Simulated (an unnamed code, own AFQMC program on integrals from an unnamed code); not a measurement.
# AlBH (doublet): AFQMC on the coupled-cluster ladder at angle B1–Al2–H3 = 125.0°, 6-31G, part 3 of 3

unnamed code, Gaussian basis, and an in-house AFQMC program on its integrals; all values are calculated; 6-31G, frozen cores. Earlier steps stand in the parts before.

## (23) Phaseless AFQMC, single-determinant trial on UHF

It reads the integrals that the CCSD(T) run on this determinant wrote.

Launch:

```console
> afqmc ham --method phaseless --trial hf --walkers 4000 --populations 20 --least-time 40 --time-step 0.005 --steps-per-block 20 --equilibration-blocks 112 --max-blocks 4000 --target-error 0.0008 --factor-cut 1e-05 --start spin_pure --seed 3987 --taylor-order 6
```

The program printed:

```text
orbitals 18  electrons 4 3  factors 108 of 296
reference energy -266.98194633 Eh
CCSD correlation -0.07647104 Eh in 23 cycles, weight of the determinant in the CISD state 0.8179
energy of the start -266.986126 Eh
 block  time / (1/Eh)  mean weight  energy / Eh
     1     0.100  1.0002  -266.994856
     2     0.200  1.0002  -267.002027
     3     0.300  1.0003  -267.008443
     4     0.400  1.0004  -267.013563
     5     0.500  1.0003  -267.018438
     6     0.600  1.0003  -267.022911
     7     0.700  1.0003  -267.026138
     8     0.800  1.0002  -267.029929
     9     0.900  1.0002  -267.032610
    10     1.000  1.0001  -267.035310
    13     1.300  1.0001  -267.042053
    17     1.700  1.0001  -267.049043
    21     2.100  1.0001  -267.052838
    25     2.500  1.0000  -267.056765
    29     2.900  1.0000  -267.057780
    33     3.300  1.0001  -267.059922
    37     3.700  1.0000  -267.060532
    41     4.100  0.9999  -267.062248
    45     4.500  1.0000  -267.062658
    49     4.900  1.0000  -267.063547
    53     5.300  1.0001  -267.064042
    57     5.700  0.9999  -267.063943
    61     6.100  1.0000  -267.063557
    65     6.500  0.9999  -267.064224
    69     6.900  1.0000  -267.063280
    73     7.300  1.0002  -267.061440
    77     7.700  0.9999  -267.063417
    81     8.100  0.9999  -267.063416
    85     8.500  0.9999  -267.064046
    89     8.900  0.9999  -267.060529
    93     9.300  0.9999  -267.062769
    97     9.700  1.0000  -267.061974
   101    10.100  1.0001  -267.063857
   105    10.500  0.9999  -267.064564
   109    10.900  1.0000  -267.062838
   113    11.300  0.9998  -267.061802
   117    11.700  0.9997  -267.064311
   121    12.100  0.9998  -267.064290
   125    12.500  1.0001  -267.065200
   129    12.900  1.0000  -267.064992
   133    13.300  1.0000  -267.065401
   137    13.700  0.9998  -267.064754
   141    14.100  1.0001  -267.065335
   145    14.500  1.0000  -267.065115
   149    14.900  0.9999  -267.064151
   153    15.300  0.9998  -267.064553
   157    15.700  1.0000  -267.063150
   161    16.100  1.0001  -267.063147
   165    16.500  0.9999  -267.062116
   169    16.900  0.9998  -267.062757
   173    17.300  1.0000  -267.063480
   177    17.700  1.0001  -267.063956
   181    18.100  1.0002  -267.065485
   185    18.500  1.0000  -267.065142
   189    18.900  0.9999  -267.065283
error from the spread of 20 populations
energy -267.064250 +/- 0.000788 Eh
```

Energy -7267.1885 ± 0.0214 eV. Caveats: constraint bias not in the error.

## (24) Free-projection AFQMC, CISD trial on UHF

It reads the integrals that the CCSD(T) run on this determinant wrote.

Launch:

```console
> afqmc ham --method free --trial cisd --walkers 4000 --time-step 0.03 --max-blocks 4000 --target-error 0.00032 --factor-cut 1e-05 --seed 794 --times 0,0.3,0.6,1.2,1.8,2.4,3.6,4.8,6 --taylor-order 8
```

The program printed:

```text
orbitals 18  electrons 4 3  factors 108 of 296
reference energy -266.98194633 Eh
CCSD correlation -0.07647104 Eh in 23 cycles, weight of the determinant in the CISD state 0.8179
repeat  energy at the last time / Eh  error
    10  -267.063727  0.000110
    20  -267.063711  0.000071
    30  -267.063714  0.000052
time / (1/Eh)  energy / Eh  error  mean overlap
  0.00  -267.058410  0.000013  1.2225
  0.30  -267.059809  0.000020  1.2237
  0.60  -267.060783  0.000018  1.2236
  1.20  -267.061888  0.000019  1.2270
  1.80  -267.062517  0.000026  1.2301
  2.40  -267.062917  0.000034  1.2333
  3.60  -267.063301  0.000037  1.2432
  4.80  -267.063530  0.000041  1.2525
  6.00  -267.063810  0.000108  1.2595
energy -267.063810 +/- 0.000108 Eh
```

Hardware: 1 × NVIDIA H100 80GB HBM3 with 2 threads of AMD EPYC 7R13 (Zen 3), shared host.

Energy -7267.1765 ± 0.0029 eV. The run doesn't count as converged. Caveats: remainder of the start not in the error; start not forgotten; start is not spin pure; phase noise grows fast.

## (25) Phaseless AFQMC, first-order trial on UHF (settings varied)

It reads the integrals that the CCSD(T) run on this determinant wrote.

Launch:

```console
> afqmc ham --method phaseless --trial mp1 --walkers 20 --populations 1 --least-time 40 --time-step 0.0025 --steps-per-block 50 --equilibration-blocks 80 --max-blocks 160 --target-error 0.00064 --factor-cut 1e-05 --start spin_pure --seed 7863 --taylor-order 6
```

The program printed:

```text
orbitals 18  electrons 4 3  factors 108 of 296
reference energy -266.98194633 Eh
CCSD correlation -0.07647104 Eh in 23 cycles, weight of the determinant in the CISD state 0.8179
energy of the start -267.040723 Eh
 block  time / (1/Eh)  mean weight  energy / Eh
     1     0.125  0.9998  -267.043641
     2     0.250  0.9994  -267.046550
     3     0.375  0.9996  -267.046283
     4     0.500  0.9998  -267.047976
     5     0.625  1.0001  -267.048507
     6     0.750  1.0000  -267.047261
     7     0.875  1.0004  -267.049693
     8     1.000  0.9999  -267.052965
     9     1.125  1.0001  -267.053336
    10     1.250  1.0002  -267.053292
    13     1.625  1.0002  -267.057313
    19     2.375  1.0001  -267.057863
    25     3.125  1.0013  -267.057792
    31     3.875  1.0001  -267.068072
    37     4.625  1.0006  -267.070368
    43     5.375  1.0008  -267.064703
    49     6.125  1.0005  -267.062709
    55     6.875  1.0005  -267.062754
    61     7.625  1.0003  -267.062942
    67     8.375  0.9996  -267.074425
    73     9.125  1.0000  -267.068020
    79     9.875  0.9996  -267.065031
    85    10.625  0.9996  -267.059329
    91    11.375  0.9999  -267.066813
    97    12.125  0.9997  -267.065013
   103    12.875  0.9995  -267.063590
   109    13.625  0.9996  -267.068823
   115    14.375  1.0000  -267.069612
   121    15.125  1.0009  -267.077298
   127    15.875  0.9992  -267.071728
   133    16.625  0.9984  -267.075179
   139    17.375  1.0000  -267.074603
   145    18.125  1.0008  -267.072102
   151    18.875  0.9999  -267.093898
   157    19.625  0.9996  -267.070843
   163    20.375  0.9998  -267.070409
   169    21.125  0.9996  -267.065114
   175    21.875  1.0007  -267.070759
   181    22.625  1.0006  -267.070159
   187    23.375  0.9996  -267.059315
   193    24.125  1.0002  -267.062215
   199    24.875  0.9998  -267.050297
   205    25.625  0.9995  -267.066224
   211    26.375  0.9986  -267.071647
   217    27.125  0.9999  -267.077292
   223    27.875  0.9993  -267.077827
   229    28.625  0.9998  -267.068111
   235    29.375  0.9998  -267.069683
blocks merged  error / Eh  count
     1  0.000508  160
     2  0.000675  80
     4  0.000889  40
     8  0.001168  20
    16  0.001497  10
energy -267.069725 +/- 0.001168 Eh
```

Hardware: 1 × NVIDIA H100 80GB HBM3 with 2 threads of AMD EPYC 7R13 (Zen 3), shared host.

Energy -7267.3374 ± 0.0318 eV. The run doesn't count as converged. Caveats: constraint bias not in the error; error not settled; error above the target. The error still grows with block length (0.0242 to 0.0407 eV), so the bar may be too small.

## (26) All levels side by side

On the ROHF determinant, counted from full CI (exact for this spin and basis):

```csv
level,energy (eV),from full CI (kcal/mol),statistical error (kcal/mol)
HF,-7263.7049,+80.89,
MP2,-7265.9313,+29.55,
CCSD,-7267.0036,+4.82,
CCSD(T),-7267.1537,+1.36,
CCSDT(Q),-7267.2091,+0.08,
CCSDTQ,-7267.2115,+0.02,
full CI,-7267.2125,0.00,
"Phaseless AFQMC, single-determinant trial, step 0.005, 4000 walkers",-7266.8398,+8.59,0.49
```


On the UHF determinant, counted from CCSDTQ (a yardstick, not exact):

```csv
level,energy (eV),from CCSDTQ (kcal/mol),statistical error (kcal/mol)
HF,-7264.9489,+52.16,
MP2,-7266.2234,+22.77,
CCSD,-7267.0297,+4.17,
CCSD(T),-7267.1140,+2.23,
CCSDT(Q),-7267.2061,+0.10,
CCSDTQ,-7267.2106,0.00,
"Phaseless AFQMC, CISD trial, step 0.005, 4000 walkers",-7267.1881,+0.52,0.09
"Phaseless AFQMC, single-determinant trial, step 0.005, 4000 walkers",-7267.1885,+0.51,0.49
```

The functionals' totals stand on their own zeros and serve differences with other points: PBE -7278.104 eV; r2SCAN -7281.815 eV; PBE0 -7278.795 eV; B3LYP -7283.636 eV; wB97M-V -7281.842 eV; B2PLYP -7278.299 eV.

## (27) What came out

The summary covers parts 1 to 3.

| quantity | value |
| --- | --- |
| CCSD(T) on ROHF from full CI | +1.36 kcal/mol |
| Phaseless AFQMC, single-determinant trial on ROHF from full CI | +8.59 ± 0.49 kcal/mol |
| CCSD(T) on UHF from CCSDTQ | +2.23 kcal/mol |
| Phaseless AFQMC, CISD trial on UHF from CCSDTQ | +0.52 ± 0.09 kcal/mol |
| Phaseless AFQMC, single-determinant trial on UHF from CCSDTQ | +0.51 ± 0.49 kcal/mol |

**Reading.** On UHF the phaseless walk with the CISD trial lies +0.52 kcal/mol from CCSDTQ, 6 times its error bar. Error bars are statistical and leave out the constraint, the time step and what remains of the start.
